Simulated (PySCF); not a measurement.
Isomers of C4H6. Isolated molecules, 0 K electronic values unless said otherwise. One relaxed conformer stands for each flexible species; it need not be the lowest. Strings in code marks are SMILES.

All values below come from PBE-D3(BJ)/def2-TZVP // B3LYP-D3(BJ)/def2-TZVP in PySCF 2.14.0. Delta-SCF ions had no search for a lower state. Excitations are Tamm–Dancoff values on a coarser integration grid. The basis has no diffuse functions, so Rydberg states are missing or too high.

```csv
species,T1 excitation (TDA) (eV),vertical ionisation energy (Delta-SCF) (eV),S1 oscillator strength,S1–T1 gap (TDA) (eV)
`C1C=CC1`,4.43,9.43,0.006,___
`C(#CC)C`,–,9.34,0.000,–
`C(#C)CC`,5.48,9.95,0.000,1.07
`C=C=CC`,4.65,9.31,___,___
```

Task: Fill in the missing entries.

Result: 
- `C1C=CC1`, S1–T1 gap (TDA) (eV): 2.56
- `C=C=CC`, S1 oscillator strength: 0.000
- `C=C=CC`, S1–T1 gap (TDA) (eV): 0.87
